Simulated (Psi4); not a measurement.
# TPSS/def2-TZVP (sweep point 8) run of BH3O (BH2(OH))

Aim: the vertical electron affinity of BH3O (BH2(OH)) at TPSS/def2-TZVP (sweep point 8), from 2 runs. Input form: a Python script.

Program for the calculation: Psi4 1.11.

## Step 1: The molecule

BH3O has 5 atoms, charge 0, and is taken as a singlet. As SMILES, `[H]B([H])O`. Geometry: relaxed at GFN2-xTB.

Bond lengths: B1–O4 1.325 Å, B1–H2 1.172 Å, B1–H3 1.182 Å, O4–H5 0.958 Å. Angles: B1–O4–H5 117.9°, H2–B1–O4 115.8°, H3–B1–O4 122.8°, H2–B1–H3 121.4°.

## Step 2: A single-point energy at TPSS/def2-TZVP (sweep point 8)

File job.py:

```python
import psi4

psi4.set_memory(1600000000)
psi4.set_num_threads(1)
psi4.set_output_file('output.dat', False)

geom = psi4.geometry("""
0 1
B      0.51205909     0.57160436    -0.20503528
H      2.65232510     0.73706878    -0.74759455
H     -0.81808134     2.36472768    -0.15250090
O     -0.30126014    -1.73609139     0.32973831
H     -2.04506161    -1.93730943     0.77539242
units bohr
symmetry c1
""")

options = {'puream': True, 'scf_type': 'pk', 'dft_radial_points': 99, 'dft_spherical_points': 590}
psi4.set_options(options)

E, wfn = psi4.energy('tpss/def2-TZVP', return_wfn=True)
print(f'total energy {E:.8f} hartree = {E * 27.211386:.5f} eV')
```

The run is started by

```
$ python job.py
```

output.dat:

```text
[...]
  Running in c1 symmetry.
[...]
  Nuclear repulsion =   30.808510956533365
[...]
  Multiplicity = 1
[...]
  Nalpha       = 8
  Nbeta        = 8
[...]
    Number of basis functions: 80
[...]
   @RKS iter   1:  -101.74774032847654   -3.32693e-01   9.32005e-03 ADIIS/DIIS
[...]
   @RKS iter   8:  -101.96485527036302   -1.32343e-08   3.46478e-07 DIIS
[...]
    Orbital Energies [Eh]
    ---------------------
    Doubly Occupied:
       1A    -18.915108     2A     -6.598867     3A     -0.980404
       4A     -0.540347     5A     -0.417362     6A     -0.364740
       7A     -0.338405     8A     -0.274669
[...]
  @RKS Final Energy:  -101.96485527036302
   => Energetics <=
    Nuclear Repulsion Energy =             30.8085109565333646
    One-Electron Energy =                -199.2049821659138615
    Two-Electron Energy =                  80.2674023129796268
    DFT Exchange-Correlation Energy =     -13.8357863739621294
    Empirical Dispersion Energy =           0.0000000000000000
    VV10 Nonlocal Energy =                  0.0000000000000000
    Total Energy =                       -101.9648552703630173
[...]
 Multipole Moments:
 ------------------------------------------------------------------------------------
     Multipole            Electronic (a.u.)      Nuclear  (a.u.)        Total (a.u.)
 ------------------------------------------------------------------------------------
 L = 1.  Multiply by 2.5417464519 to convert [e a0] to [Debye]
 Dipole X            :         -0.2532726           -0.3836744           -0.6369470
 Dipole Y            :         -1.0142398            0.9515604           -0.0626795
 Dipole Z            :          0.2147408           -0.0525035            0.1622374
 Magnitude           :                                                    0.6602660
[...]
```

On the terminal:

```text
total energy -101.96485527 hartree = -2774.60504 eV
```

Wall time 18 s (1 thread of Intel Xeon Platinum 8488C (Sapphire Rapids), shared host); peak memory 1.1 GiB.

## Step 3: The doublet anion

File job.py:

```python
import psi4

psi4.set_memory(1600000000)
psi4.set_num_threads(1)
psi4.core.set_output_file('run.log', False)

mol = psi4.geometry("""
-1 2
B      0.51205909     0.57160436    -0.20503528
H      2.65232510     0.73706878    -0.74759455
H     -0.81808134     2.36472768    -0.15250090
O     -0.30126014    -1.73609139     0.32973831
H     -2.04506161    -1.93730943     0.77539242
units bohr
symmetry c1
""")

psi4.set_options({
    'basis': 'def2-TZVP',
    'reference': 'uks',
    'puream': True,
    'scf_type': 'pk',
    'dft_radial_points': 99,
    'dft_spherical_points': 590,
    'maxiter': 150,
})

E = psi4.energy("TPSS")
print('E =', round(E, 9))
```

The run is started by

```
$ python job.py
```

run.log:

```text
[...]
  Running in c1 symmetry.
[...]
  Nuclear repulsion =   30.808510956533365
[...]
  Multiplicity = 2
[...]
  Nalpha       = 9
  Nbeta        = 8
[...]
    Number of basis functions: 80
[...]
   @UKS iter   1:  -101.44118467641620   -2.61375e-02   1.19180e-02 ADIIS/DIIS
[...]
   @UKS iter  10:  -101.90111348721310   -2.59954e-08   6.04690e-07 DIIS
[...]
   @S^2 Observed:                7.524886794E-01
[...]
    Orbital Energies [Eh]
    ---------------------
    Alpha Occupied:
       1A    -18.655905     2A     -6.321269     3A     -0.732063
       4A     -0.294311     5A     -0.170085     6A     -0.117936
       7A     -0.096211     8A     -0.029418     9A      0.162428
    Alpha Virtual:
      10A      0.193072    11A      0.238142    12A      0.263792
      13A      0.292793    14A      0.325755    15A      0.338613
      16A      0.402921    17A      0.527224    18A      0.562207
      19A      0.578816    20A      0.638004    21A      0.662616
      22A      0.664241    23A      0.678836    24A      0.741031
      25A      0.764947    26A      0.876863    27A      0.918333
[...]
  @UKS Final Energy:  -101.90111348721310
   => Energetics <=
    Nuclear Repulsion Energy =             30.8085109565333646
    One-Electron Energy =                -203.1869373632867166
    Two-Electron Energy =                  84.5170987208086046
    DFT Exchange-Correlation Energy =     -14.0397858012683372
    Empirical Dispersion Energy =           0.0000000000000000
    VV10 Nonlocal Energy =                  0.0000000000000000
    Total Energy =                       -101.9011134872130953
[...]
 Multipole Moments:
 ------------------------------------------------------------------------------------
     Multipole            Electronic (a.u.)      Nuclear  (a.u.)        Total (a.u.)
 ------------------------------------------------------------------------------------
 L = 1.  Multiply by 2.5417464519 to convert [e a0] to [Debye]
 Dipole X            :         -0.6921507           -0.3836744           -1.0758252
 Dipole Y            :         -2.3241744            0.9515604           -1.3726140
 Dipole Z            :          0.5068485           -0.0525035            0.4543450
 Magnitude           :                                                    1.8021927
[...]
```

The script printed:

```text
E = -101.901113487
```

It took 30 s on 1 thread of Intel Xeon Platinum 8488C (Sapphire Rapids), shared host; peak memory 1.1 GiB.

## Step 4: Outcome

At TPSS/def2-TZVP (sweep point 8):

| quantity | value |
| --- | --- |
| singlet BH3O: total energy | -101.96486 Eh |
| singlet BH3O: dipole moment | 1.68 D |
| singlet BH3O: HOMO energy | -7.47 eV |
| singlet BH3O: LUMO energy | -1.04 eV |
| singlet BH3O: HOMO–LUMO gap | 6.43 eV |
| doublet anion: total energy | -101.90111 Eh |
| doublet anion: HOMO energy (highest over α and β) | 4.42 eV |
| doublet anion: LUMO energy (lowest over α and β) | 5.25 eV |
| doublet anion: ⟨S²⟩ | 0.752 |
| vertical electron affinity (to the doublet anion) | -1.735 eV |

In words: The anion lies 1.73 eV (40 kcal/mol) above the neutral: the electron isn't bound at this level, and such a value depends on the basis. Without diffuse functions anions come out too high. 
